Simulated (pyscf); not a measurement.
HC≡C–SH (SMILES C#CS) + H₂ (SMILES [H][H]) -> H₂S (SMILES S) + HC≡CH (SMILES C#C), a four-centre exchange (singlet surface; C–S, H–H broken, H–S, C–H formed). Single points on ωB97X-D3(BJ)/def2-SVP structures (PySCF, gas phase). Energies in kcal/mol from the separated reactants.

Small-basis levels: PySCF, no dispersion term, spherical d functions. AM1 to PM7: differences of heats of formation from MOPAC, which are fitted to 298 K values and so differ in kind from electronic energies by zero-point and thermal terms. GFN2-xTB: tblite. Cost: rough CPU time at the saddle relative to B3LYP/6-31G*, from one job on a shared machine.

```tsv
level	barrier	reaction energy	cost
HF/3-21G	126.1	-19.6	0.07
HF/6-31G*	116.0	-19.2	0.09
MP2/6-31G*	103.9	-10.0	0.1
SVWN5/6-31G*	61.7	-8.9	1.0
BP86/6-31G*	73.8	-10.6	1
B3LYP/3-21G	92.7	-15.7	0.7
B3LYP/LANL2DZ	90.4	-18.1	0.8
B3LYP/6-31G*	85.7	-13.0	1
M06-2X/6-31G*	[?]	-12.3	2
B3LYP/6-311+G**	[?]	-16.9	2
GFN2-xTB	69.2	-15.4	–
PM7	116.0	+30.3	–
ωB97M-D3(BJ)/def2-TZVP	[?]	-14.9	–
```

Q: Complete the blanks.

A: 
- M06-2X/6-31G*, barrier: 90.7
- B3LYP/6-311+G**, barrier: 81.4
- ωB97M-D3(BJ)/def2-TZVP, barrier: 84.1

Against the last row the barrier runs from -22.4 (SVWN5/6-31G*) to +42.0 kcal/mol (HF/3-21G). ωB97M-D3(BJ)/def2-TZVP has limits of its own. This is the saddle that the search found; another between the same sides may lie lower.
